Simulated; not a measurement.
Input (RI-MP2/cc-pVTZ):
A basis named .json is the Basis Set Exchange file of that set.

Input:
```yaml
crystal:
  periodic: [false, false, false]
  atoms:
    - {symbol: O, position_ang: [0.39958647, 1.19705172, 0.49062668]}
    - {symbol: C, position_ang: [0.16077201, 0.04986817, 0.01460440]}
    - {symbol: N, position_ang: [0.99490316, -0.87693290, -0.41154964]}
    - {symbol: C, position_ang: [-1.32751809, -0.33678506, -0.08884436]}
    - {symbol: H, position_ang: [-1.84871721, 0.39581689, -0.71352551]}
    - {symbol: H, position_ang: [-1.46283536, -1.33583130, -0.50633873]}
    - {symbol: H, position_ang: [-1.78317322, -0.28964351, 0.90550806]}
    - {symbol: H, position_ang: [1.93418841, -0.48672424, -0.28437002]}
basis:
  gaussian:
    orbitals: cc-pVTZ
    fitting: {mean_field: def2-universal-jkfit, correlation: cc-pVTZ-RIFIT.json}
total_charge: -1
magnetization: {spin_polarized: false}
correlation: {method: mp2, electrons: outside_noble_gas}
```

Output:

```
Functional definition: HF
integrals: 0.11 GiB planned
376 factors; integrals over basis functions are off by at most 9.4e-1 eV
444 factors; integrals over basis functions are off by at most 6.8e-1 eV
mean field: 0.37 GiB planned
mean field evaluation 1: about -5642.1078 eV, gradient 3.5e1 eV
mean field evaluation 2: about -5644.2269 eV, gradient 2.1e1 eV
mean field evaluation 4: about -5644.9889 eV, gradient 8.4e-1 eV
mean field evaluation 8: about -5644.9917 eV, gradient 1.2e-6 eV
mean field -5644.99169161 eV, -207.4496183539 hartree, gradient 1.2e-6 eV, S^2 0.000000; 0 other end points of the search recorded, 0 dependent functions left out
4 core orbitals not correlated
reference -5644.99169161 eV, -207.4496183539 hartree; 12, 12 occupied and 160, 160 virtual orbitals, 444 factors
second order -21.45808766 eV of doubles, -0.00000000 eV of singles
Total energy: -5666.44977928 eV, -208.2381885308 hartree
```
